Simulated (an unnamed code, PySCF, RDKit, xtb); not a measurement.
# Solving CHBN−, step by step, part 2 of 2

Task: start from the formula CHBN− (charge -1), draw up candidate structures, narrow them down in stages, and characterise the one that lies lowest at 298.15 K.

xtb, the unnamed code and PySCF; isolated molecules. Earlier steps stand in the parts before.

## 13. Frequencies after a tight-binding relaxation (GFN2-xTB)

Contents of start.xyz:

```xyz
4
c649t
C      0.546974     0.124176    -0.400388
B      0.525662     1.456878     0.221503
N      0.638078    -0.935888    -0.914111
H     -0.295124     2.143424     0.749904
```

Run with:

```sh
$ xtb start.xyz --gfn 2 --ohess tight --chrg -1 --uhf 2
```

Output, shortened:

```text
* xtb version 6.7.1
[...]
          :  # basis functions                  13          :
[...]
          :  # electrons                        14          :
[...]
          :  Hamiltonian                  GFN2-xTB          :
[...]
          :  net charge                         -1          :
          :  unpaired electrons                  2          :
[...]
   *** convergence criteria satisfied after 12 iterations ***
[...]
   *** GEOMETRY OPTIMIZATION CONVERGED AFTER 14 ITERATIONS ***
[...]
   *** convergence criteria satisfied after 3 iterations ***
[...]
         ::                     SUMMARY                     ::
         :::::::::::::::::::::::::::::::::::::::::::::::::::::
         :: total energy              -6.819615336911 Eh    ::
         :: gradient norm              0.000464246070 Eh/a0 ::
         :: HOMO-LUMO gap              4.912964951732 eV    ::
         ::.................................................::
         :: SCC energy                -6.933418203605 Eh    ::
         :: -> isotropic ES            0.198142668952 Eh    ::
         :: -> anisotropic ES          0.015722074249 Eh    ::
         :: -> anisotropic XC          0.008448365900 Eh    ::
         :: -> dispersion             -0.001946753994 Eh    ::
         :: repulsion energy           0.113802866694 Eh    ::
         :: add. restraining           0.000000000000 Eh    ::
         :: total charge              -1.000000000000 e     ::
         :::::::::::::::::::::::::::::::::::::::::::::::::::::
[...]
         8        1.0000            0.0055314               0.1505 (HOMO)
         9                          0.1860795               5.0635 (LUMO)
[...]
     #   Z          covCN         q      C6AA      α(0)
     1   6          1.818    -0.115    34.392     9.476
     2   5          1.842    -0.002    44.613    14.069
     3   7          0.911    -0.615    37.067     8.806
     4   1          0.935    -0.268    17.730     6.584
[...]
molecular dipole:
                 x           y           z       tot (Debye)
 q only:       -0.975      -0.105       0.802
   full:       -1.112       0.412       1.077       4.072
molecular quadrupole (traceless):
[...]
          | TOTAL ENERGY               -6.819615336911 Eh   |
          | TOTAL ENTHALPY             -6.799749036933 Eh   |
          | TOTAL FREE ENERGY          -6.825960188813 Eh   |
          | GRADIENT NORM               0.000464228901 Eh/α |
[...]
```

## 14. Electronic excitations (TD-PBE0/def2-SVPD)

Contents of input.xyz:

```xyz
4
CHBN
C      0.546974     0.124176    -0.400388
B      0.525662     1.456878     0.221503
N      0.638078    -0.935888    -0.914111
H     -0.295124     2.143424     0.749904
```

Contents of run.py:

```python
# B=C=[N-]
from pyscf import gto, dft, tdscf

system = gto.Mole()
system.atom = 'input.xyz'
system.spin = 2
system.verbose = 3
system.charge = -1
system.basis = 'def2-svpd'
system.max_memory = 3100
system.build()

ks = dft.UKS(system, xc='pbe0')
ks = ks.density_fit(auxbasis='def2-universal-jkfit')
ks.grids.level = 2
ks.max_cycle = 100
ks.kernel()
if not ks.converged:
    ks = ks.newton().run(ks.mo_coeff, ks.mo_occ)

e_tot = ks.e_tot
print(f'total energy: {e_tot:.8f} hartree')

td = ks.TDA()
td.nstates = 5
td.kernel()
td.analyze()
roots = td.e * 27.211386
osc = td.oscillator_strength()
print('state   eV      nm      f')
for i, (w, f) in enumerate(zip(roots, osc), 1):
    print('%3d %9.4f %8.1f %9.5f' % (i, w, 1239.842 / w, f))
```

Run with:

```sh
$ OMP_NUM_THREADS=2 python run.py
```

Output:

```text
WARN: HOMO -0.157347522277802 >= LUMO -0.17316017376489

converged SCF energy = -118.020042534146  <S^2> = 2.0245255  2S+1 = 3.016306
total energy: -118.02004253 hartree
Excitation energies (eV)
[2.88046626 3.53145502 4.09250706 4.45876018 4.76655105]

** Excitation energies and oscillator strengths **
state   eV      nm      f
  1    2.8805    430.4   0.02478
  2    3.5315    351.1   0.05214
  3    4.0925    303.0   0.00210
  4    4.4588    278.1   0.00088
  5    4.7666    260.1   0.00134
```

The roots found:

```tsv
excited state	energy (eV)	strength
1	2.880	0.0248
2	3.531	0.0521
3	4.093	0.0021
4	4.459	0.0009
5	4.767	0.0013
```

## 15. One electron fewer at the same geometry (PBE0/def2-TZVPD)

Contents of input.yaml:

```yaml
crystal:
  periodic: [false, false, false]
  atoms:
    - symbol: C
      position_ang: [0.546974, 0.124176, -0.400388]
    - symbol: B
      position_ang: [0.525662, 1.456878, 0.221503]
    - symbol: N
      position_ang: [0.638078, -0.935888, -0.914111]
    - symbol: H
      position_ang: [-0.295124, 2.143424, 0.749904]
basis:
  gaussian: {orbitals: def2-TZVPD}
magnetization: {spin_polarized: true, initial_magnetization: 1}
hamiltonian: {xc: pbe0}
```

Run with:

```sh
$ dft run input.yaml --threads 2 --pin off --max-ram 4350MiB --events-out events.jsonl --progress --plain --runs-dir runs
```

Output:

```text
Warning: RAYON_NUM_THREADS=2 ignored (pool sized by the plan → 2); use --threads N
[... 2 set-up lines as earlier in the session ...]
  parameter a = 0.25
  parameter kappa = 0.804
  parameter beta = 0.06672455060314922
  exchange = (1 - a)*pbe_x(kappa = kappa, mu = beta*pi^2/3) + a*exact_x
  correlation = pbe_c(beta = beta)
569 factors; their error is unknown
mean field evaluation 1: about -3208.9743 eV, gradient 3.0e1 eV
mean field evaluation 2: about -3189.5443 eV, gradient 6.5e1 eV
mean field evaluation 4: about -3213.1099 eV, gradient 8.2e0 eV
mean field evaluation 8: about -3213.4015 eV, gradient 1.7e-1 eV
mean field evaluation 16: about -3213.4016 eV, gradient 5.1e-4 eV
mean field -3213.40164111 eV, -118.0903321889 hartree, gradient 2.9e-5 eV, S^2 0.760962; 1 other end points of the search recorded, 0 dependent functions left out
reference -3213.40167240 eV, -118.0903333388 hartree; 10, 9 occupied and 110, 111 virtual orbitals, 569 factors
Total energy: -3213.40167240 eV, -118.0903333388 hartree
```

Run time: 1.5 s. Hardware: 2 threads of Arm Neoverse V2, shared host.

Difference from the parent: 1.61 eV. Only this spin of the product was run; a higher spin can lie lower.

## 16. Polarisability (PBE0/def2-SVPD)

Contents of input.py:

```python
# B=C=[N-]
import numpy
from pyscf import gto, dft
from pyscf.prop.polarizability import uks

system = gto.M(
    atom=[
    ('C', (0.546974, 0.124176, -0.400388)),
    ('B', (0.525662, 1.456878, 0.221503)),
    ('N', (0.638078, -0.935888, -0.914111)),
    ('H', (-0.295124, 2.143424, 0.749904)),
],
    verbose=3,
    basis='def2-svpd',
    charge=-1,
    max_memory=3100,
    spin=2,
)

mf = dft.UKS(system)
mf.xc = 'pbe0'
mf = mf.density_fit(auxbasis='def2-universal-jkfit')
mf.max_cycle = 100
mf.grids.level = 3
mf.kernel()
if not mf.converged:
    mf = mf.newton().run(mf.mo_coeff, mf.mo_occ)

e_tot = mf.e_tot
print('Final energy', e_tot)
pol = uks.Polarizability(mf)
alpha = pol.polarizability()
print('isotropic polarizability %.4f bohr^3' % (numpy.trace(alpha) / 3))
alpha_w = pol.polarizability_with_freq(freq=0.0773)
```

Run with:

```sh
$ OMP_NUM_THREADS=2 python input.py
```

Output:

```text
WARN: HOMO -0.157347457441234 >= LUMO -0.173160080379971

converged SCF energy = -118.020042665069  <S^2> = 2.0245255  2S+1 = 3.016306
Final energy -118.02004266506893
isotropic polarizability 51.6776 bohr^3
```

## 17. The singlet at the same geometry (PBE0/def2-TZVPD)

Contents of input.yaml:

```yaml
crystal:
  periodic: [false, false, false]
  atoms:
    - {symbol: C, position_ang: [0.546974, 0.124176, -0.400388]}
    - {symbol: B, position_ang: [0.525662, 1.456878, 0.221503]}
    - {symbol: "N", position_ang: [0.638078, -0.935888, -0.914111]}
    - {symbol: H, position_ang: [-0.295124, 2.143424, 0.749904]}
basis:
  gaussian:
    orbitals: def2-TZVPD
total_charge: -1
hamiltonian:
  xc: {name: PBE0}
```

Run with:

```sh
$ dft run input.yaml --threads 2 --pin off --max-ram 4350MiB --events-out events.jsonl --progress --plain --runs-dir runs
```

Output, shortened:

```text
Warning: RAYON_NUM_THREADS=2 ignored (pool sized by the plan → 2); use --threads N
[... 7 set-up lines as earlier in the session ...]
569 factors; their error is unknown
mean field evaluation 1: about -3213.4423 eV, gradient 1.5e1 eV
mean field evaluation 2: about -3213.1292 eV, gradient 1.9e1 eV
mean field evaluation 4: about -3214.2856 eV, gradient 1.8e0 eV
mean field evaluation 8: about -3214.2929 eV, gradient 1.9e-2 eV
mean field evaluation 16: about -3214.2985 eV, gradient 3.1e-5 eV
mean field -3214.29853716 eV, -118.1232925107 hartree, gradient 3.1e-5 eV, S^2 0.000000; 1 other end points of the search recorded, 0 dependent functions left out
reference -3214.29857517 eV, -118.1232939076 hartree; 10, 10 occupied and 110, 110 virtual orbitals, 569 factors
Total energy: -3214.29857517 eV, -118.1232939076 hartree
```

Wall time 0.82 s (2 threads of Arm Neoverse V2, shared host).

It lies 0.71 eV above the triplet.

## 18. Stability of the SCF solution (PBE0/def2-SVP)

Contents of job.py:

```python
# B=C=[N-]
from pyscf import gto, dft

mol = gto.M(
    atom=[
    ('C', (0.546974, 0.124176, -0.400388)),
    ('B', (0.525662, 1.456878, 0.221503)),
    ('N', (0.638078, -0.935888, -0.914111)),
    ('H', (-0.295124, 2.143424, 0.749904)),
],
    max_memory=3100,
    spin=2,
    verbose=3,
    basis='def2-svp',
    charge=-1,
)

myscf = dft.UKS(mol, xc='pbe0')
myscf = myscf.density_fit(auxbasis='def2-universal-jkfit')
myscf.grids.level = 3
myscf.max_cycle = 100
myscf.kernel()
if not myscf.converged:
    myscf = myscf.newton().run(myscf.mo_coeff, myscf.mo_occ)

etot = myscf.e_tot
print('E = %.10f Eh' % etot)
mo_i, mo_e, stable_i, stable_e = myscf.stability(internal=True, external=True, return_status=True)
print('stable: internal', stable_i, 'external', stable_e)
```

Run with:

```sh
$ OMP_NUM_THREADS=2 python job.py
```

Output:

```text
WARN: HOMO -0.156805228792474 >= LUMO -0.172681901244596

converged SCF energy = -118.007557665912  <S^2> = 2.0259214  2S+1 = 3.0172315
E = -118.0075576659 Eh
<class 'pyscf.df.df_jk.DFUKS'> wavefunction is stable in the internal stability analysis
<class 'pyscf.df.df_jk.DFUKS'> wavefunction is stable in the real -> complex stability analysis
<class 'pyscf.df.df_jk.DFUKS'> wavefunction has an UHF/UKS -> GHF/GKS instability
stable: internal True external False
```

The stability test raises a flag; for an open shell a flag towards a general spinor solution can be the free rotation of the spin.

## 19. Summary of results

What follows sums up all 2 parts.

```
                                                     quantity                                                                   value
                                       lowest structure found                                                   B=C=[N-], triplet, Cs
                                                next finalist                             B=C=[N-], singlet, 3.8 kcal/mol higher in G
                    share at equilibrium, among the finalists                                                                  99.8 %
                                                       funnel  21 starts, 7 minima at GFN2-xTB, 7 screening runs, 3 relaxed, 3 ranked
harmonic wavenumbers, lowest and highest (PBE0-D4/def2-TZVPD)                                                       395 and 2638 cm⁻¹
                          rotational constants, same geometry                                              30.23, 0.3479, 0.3439 cm⁻¹
         HOMO energy (highest over α and β) (PBE0/def2-TZVPD)                                                                 0.55 eV
          LUMO energy (lowest over α and β) (PBE0/def2-TZVPD)                                                                 3.75 eV
                        lowest excitation (TD-PBE0/def2-SVPD)                                                     2.88 eV (f = 0.025)
                 strongest of the states computed, same level                                                     3.53 eV (f = 0.052)
                                   vertical detachment energy                                                                 1.61 eV
                                vertical singlet less triplet                                                                +0.71 eV
```

**Reading.** `B=C=[N-]` comes out lowest. The margin, 3.8 kcal/mol, is modest. r2SCAN-D4/def2-SVPD, PBE0-D4/def2-TZVPD and HF/def2-TZVPPD already put its bonding pattern lowest among the structures in one piece; MP2/def2-TZVPPD favours the singlet B=C=[N-]. In an anion, excitations above the detachment energy lie in the continuum and hang on the basis, so they needn't be bound states. The stability test raises a flag; for an open shell a flag towards a general spinor solution can be the free rotation of the spin. The search is not exhaustive (a finite list of starts, one conformer a finalist), so a lower isomer can't be ruled out.
